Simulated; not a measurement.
Species: C$_{2}$H$_{4}$N, charge 0, multiplicity 2. It need not be the lowest isomer of its formula. 
Structure (B3LYP-D3(BJ)/def2-TZVP minimum search):
```xyz
7

C     -0.0457    -0.3973     0.7584
N     -0.0607     0.8215     0.0893
C     -0.0971    -0.4379    -0.7019
H      0.8098     1.3463     0.0624
H     -1.0327    -0.6156    -1.2183
H      0.7108    -0.7482     1.4482
H      0.7934    -0.7221    -1.2562
```
Charge 0, spin multiplicity 2.

Basis-set convergence of Hartree-Fock and CCSD(T) correlation energies (hartree) with the program. Valence correlation only, unless marked. Open shells are spin-unrestricted. Spin-orbit coupling is left out. No relativistic terms.

```csv
basis,functions,E(HF),"E(corr, CCSD(T))"
cc-pVDZ,-,-132.41118,-0.46409
cc-pVTZ,146,[?],[?]
```

Problem. Some entries are withheld; supply them.

Solution. 
- cc-pVTZ, E(HF): -132.44916
- cc-pVTZ, E(corr, CCSD(T)): -0.56273
